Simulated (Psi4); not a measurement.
C3H6Cl (SMILES [CH2-]CCCl), charge -1, singlet, at the geometry of the source list (a gas-phase anion, which may not be bound at this level); CCSD/STO-3G run with Psi4.

Psi4 was given this input:
```
memory 2 GB

molecule mol {
-1 1
C 
C  1 1.525567
C  1 1.515936 2 110.983430
H  1 1.094172 3 109.102127 2 121.749770
H  1 1.094172 4 106.937262 3 -117.871662
Cl 3 1.788585 1 111.727794 4 -58.250230
H  2 1.093797 1 111.172266 4 178.798784
H  2 1.093797 7 107.969608 1 -122.194823
H  3 1.091496 1 111.137132 4 61.205698
H  3 1.091496 9 108.613299 1 -122.558483
}

set basis sto-3g
set reference rhf

energy('ccsd')
print_variables()
```

Problem. Write the output that Psi4 gives for this input, abridged.

Solution. 
```
   => Loading Basis Set <=

    Name: STO-3G
    Role: ORBITAL
    Keyword: BASIS

         ---------------------------------------------------------
                                   SCF
               by Justin Turney, Rob Parrish, Andy Simmonett
                          and Daniel G. A. Smith
                              RHF Reference
         ---------------------------------------------------------

  ==> Geometry <==

    Molecular point group: c1
    Full point group: C1

    Geometry (in Angstrom), charge = -1, multiplicity = 1:

       Center              X                  Y                   Z               Mass
    ------------   -----------------  -----------------  -----------------  -----------------
         C            0.000000000000    -0.924536953798     0.870732613193    12.000000000000
         C            0.000000000000    -0.924536953798     2.396299613193    12.000000000000
         C            0.000000000000     0.490868276636     0.327879051213    12.000000000000
         H           -0.879201204391    -1.453689413719     0.490975741048     1.007825032230
         H            0.879201211680    -1.453689406155     0.490975747383     1.007825032230
         CL           0.000000000000     0.514104208586    -1.460555010667    34.968852682000
         H            0.884729810001    -0.417013183186     2.791349816039     1.007825032230
         H           -0.884729820962    -0.417013201254     2.791349814704     1.007825032230
         H           -0.886459833145     1.037637984523     0.654368513179     1.007825032230
         H            0.886459836800     1.037637973122     0.654368522349     1.007825032230

  Running in c1 symmetry.

  Rotational constants: A =      0.89440  B =      0.08388  C =      0.08013 [cm^-1]
  Rotational constants: A =  26813.31479  B =   2514.75381  C =   2402.28652 [MHz]
  Nuclear repulsion =  150.483158295679289

  Charge       = -1
  Multiplicity = 1
  Electrons    = 42
  Nalpha       = 21
  Nbeta        = 21

  ==> Algorithm <==

  SCF Algorithm Type is PK.
  DIIS enabled.
  MOM disabled.
  Fractional occupation disabled.
  Guess Type is SAD.
  Energy threshold   = 1.00e-08
  Density threshold  = 1.00e-08
  Integral threshold = 1.00e-12

  ==> Primary Basis <==

  Basis Set: STO-3G
    Blend: STO-3G
    Number of shells: 20
    Number of basis functions: 30
    Number of Cartesian functions: 30
    Spherical Harmonics?: true
    Max angular momentum: 1

  ==> Integral Setup <==

  Using in-core PK algorithm.
   Calculation information:
      Number of atoms:                  10
      Number of AO shells:              20
      Number of primitives:             60
      Number of atomic orbitals:        30
      Number of basis functions:        30

      Integral cutoff                 1.00e-12
      Number of threads:                 1

  Performing in-core PK
  Using 216690 doubles for integral storage.
  We computed 20363 shell quartets total.
  Whereas there are 22155 unique shell quartets.

  ==> DiskJK: Disk-Based J/K Matrices <==

    J tasked:                  Yes
    K tasked:                  Yes
    wK tasked:                  No
    Schwarz Cutoff:          1E-12

  Minimum eigenvalue in the overlap matrix is 2.0918861325E-01.
  Reciprocal condition number of the overlap matrix is 8.4582054430E-02.
    Using symmetric orthogonalization.

  ==> Pre-Iterations <==

  SCF Guess: Superposition of Atomic Densities via on-the-fly atomic UHF (no occupation information).

   -------------------------
    Irrep   Nso     Nmo
   -------------------------
     A         30      30
   -------------------------
    Total      30      30
   -------------------------

  ==> Iterations <==

                        Total Energy        Delta E     RMS |[F,P]|

   @RHF iter SAD:  -567.25927449820585   -5.67259e+02   0.00000e+00
   @RHF iter   1:  -569.94488474341244   -2.68561e+00   1.13150e-02 ADIIS/DIIS
   @RHF iter   2:  -570.02111856383010   -7.62338e-02   3.35816e-03 ADIIS/DIIS
   @RHF iter   3:  -570.02906988479674   -7.95132e-03   6.90953e-04 ADIIS/DIIS
   @RHF iter   4:  -570.02961140242257   -5.41518e-04   1.49835e-04 ADIIS/DIIS
   @RHF iter   5:  -570.02964513913014   -3.37367e-05   4.31493e-05 DIIS
   @RHF iter   6:  -570.02964836806723   -3.22894e-06   6.48104e-06 DIIS
   @RHF iter   7:  -570.02964843420023   -6.61330e-08   1.77160e-06 DIIS
   @RHF iter   8:  -570.02964843998961   -5.78939e-09   4.85861e-07 DIIS
   @RHF iter   9:  -570.02964844041048   -4.20869e-10   9.29422e-08 DIIS
   @RHF iter  10:  -570.02964844042356   -1.30740e-11   1.67130e-08 DIIS
   @RHF iter  11:  -570.02964844042413   -5.68434e-13   2.61208e-09 DIIS
  Energy and wave function converged.

  ==> Post-Iterations <==

    Orbital Energies [Eh]
    ---------------------

    Doubly Occupied:

[...]
    Virtual:

[...]
    Final Occupation by Irrep:
              A
    DOCC [    21 ]
    NA   [    21 ]
    NB   [    21 ]

  @RHF Final Energy:  -570.02964844042413

   => Energetics <=

    Nuclear Repulsion Energy =            150.4831582956792886
    One-Electron Energy =               -1094.5501114634805617
    Two-Electron Energy =                 374.0373047273771476
    Total Energy =                       -570.0296484404241255

Computation Completed

Properties will be evaluated at   0.000000,   0.000000,   0.000000 [a0]

Properties computed using the SCF density matrix

 Multipole Moments:

 ------------------------------------------------------------------------------------
     Multipole            Electronic (a.u.)      Nuclear  (a.u.)        Total (a.u.)
 ------------------------------------------------------------------------------------

 L = 1.  Multiply by 2.5417464519 to convert [e a0] to [Debye]
 Dipole X            :         -0.0000000           -0.0000000           -0.0000000
 Dipole Y            :          3.6792216           -2.0325733            1.6466483
[...]
	Sorting half-transformed integrals.
	First half integral transformation complete.
	Starting second half-transformation.
	Two-electron integral transformation complete.
	(VV|OV)...
	Starting second half-transformation.
	Two-electron integral transformation complete.
	(VV|VV)...
	Starting second half-transformation.
	Two-electron integral transformation complete.
	Frozen core energy     =      0.00000000000000

	Size of irrep 0 of <ab|cd> integrals:      0.007 (MW) /      0.052 (MB)
	Total:                                     0.007 (MW) /      0.052 (MB)

	Size of irrep 0 of <ia|bc> integrals:      0.015 (MW) /      0.122 (MB)
	Total:                                     0.015 (MW) /      0.122 (MB)

	Size of irrep 0 of tijab amplitudes:       0.036 (MW) /      0.286 (MB)
	Total:                                     0.036 (MW) /      0.286 (MB)

	Nuclear Rep. energy          =    150.48315829567929
	SCF energy                   =   -570.02964844042413
	One-electron energy          =  -1094.55011148225412
	Two-electron energy          =    374.03730474615156
	Reference energy             =   -570.02964844042322

            **************************
            *                        *
            *        CCENERGY        *
            *                        *
            **************************

    Nuclear Rep. energy (wfn)     =  150.483158295679289
    SCF energy          (wfn)     = -570.029648440424126
    Reference energy    (file100) = -570.029648440423216

    Input parameters:
    -----------------
    Wave function   =     CCSD
    Reference wfn   =     RHF
    Brueckner       =     No
    Maxiter         =     50
    R_Convergence   =     1.0e-07
    E_Convergence   =     1.0e-06
    Restart         =     Yes
    DIIS            =     Yes
    AO Basis        =     NONE
    ABCD            =     NEW
    Cache Level     =     2
    Cache Type      =     LOW
    Print Level     =     1
    Num. of threads =     1
    # Amps to Print =     10
    Print MP2 Amps? =     No
    Analyze T2 Amps =     No
    Print Pair Ener =     No
    Local CC        =     No
    SCS-MP2         =     False
    SCSN-MP2        =     False
    SCS-CCSD        =     False

MP2 correlation energy -0.1501798217499078
                Solving CC Amplitude Equations
                ------------------------------
  Iter             Energy              RMS        T1Diag      D1Diag    New D1Diag    D2Diag
  ----     ---------------------    ---------   ----------  ----------  ----------   --------
     0        -0.150179821749908    0.000e+00    0.000000    0.000000    0.000000    0.097650
     1        -0.181280041405308    7.071e-02    0.005025    0.031069    0.031069    0.113865
     2        -0.193996050703110    2.889e-02    0.006509    0.039586    0.039586    0.126777
     3        -0.197797003391757    1.763e-02    0.008172    0.050406    0.050406    0.129604
     4        -0.198319159870720    6.228e-03    0.009313    0.057888    0.057888    0.131656
     5        -0.198377382837746    3.306e-03    0.010189    0.063672    0.063672    0.133007
     6        -0.198342265831806    1.323e-03    0.010527    0.065930    0.065930    0.133257
     7        -0.198327835679385    4.249e-04    0.010616    0.066525    0.066525    0.133286
     8        -0.198326976366414    1.284e-04    0.010625    0.066586    0.066586    0.133283
     9        -0.198328021194104    3.667e-05    0.010626    0.066596    0.066596    0.133285
    10        -0.198328151798953    1.480e-05    0.010626    0.066600    0.066600    0.133286
    11        -0.198328179169167    5.497e-06    0.010626    0.066597    0.066597    0.133286
    12        -0.198328189071509    1.673e-06    0.010626    0.066598    0.066598    0.133286
    13        -0.198328191473099    7.817e-07    0.010626    0.066597    0.066597    0.133286
    14        -0.198328206794109    2.834e-07    0.010626    0.066597    0.066597    0.133286
    15        -0.198328214046519    9.401e-08    0.010626    0.066597    0.066597    0.133286

    Iterations converged.

    Largest TIA Amplitudes:
             20   0        -0.0596728041
             14   0        -0.0195916187
             20   3         0.0142523469
             20   2         0.0096136705
             13   0        -0.0095292555
             20   5        -0.0067748623
             18   7        -0.0064522296
             20   7        -0.0056372083
             18   6        -0.0055518332
             16   3         0.0053600786

    Largest TIjAb Amplitudes:
     14  14   0   0        -0.0589568403
     19  19   8   8        -0.0469040524
     12  12   1   1        -0.0391615125
     18  18   6   6        -0.0322202157
     13  14   0   0        -0.0317008730
     14  13   0   0        -0.0317008730
     18  18   7   7        -0.0315976630
     15  15   4   4        -0.0315175205
     20  20   0   0        -0.0284833740
     13  13   0   0        -0.0276852110

    SCF energy       (wfn)                    = -570.029648440424126
    Reference energy (file100)                = -570.029648440423216

    Opposite-spin MP2 correlation energy      =   -0.133229695373026
    Same-spin MP2 correlation energy          =   -0.016950126376882
    Singles MP2 correlation energy            =   -0.000000000000000
    MP2 correlation energy                    =   -0.150179821749908
      * MP2 total energy                      = -570.179828262173146

    Opposite-spin CCSD correlation energy     =   -0.182843758555648
    Same-spin CCSD correlation energy         =   -0.015484455490872
    Singles CCSD correlation energy           =    0.000000000000000
    CCSD correlation energy                   =   -0.198328214046519
      * CCSD total energy                     = -570.227976654469785

  Variable Map:
  ----------------------------------------------------------------------------
[...]
  Array Variable Map:
  ----------------------------------------------------------------------------
[...]
[...]
```
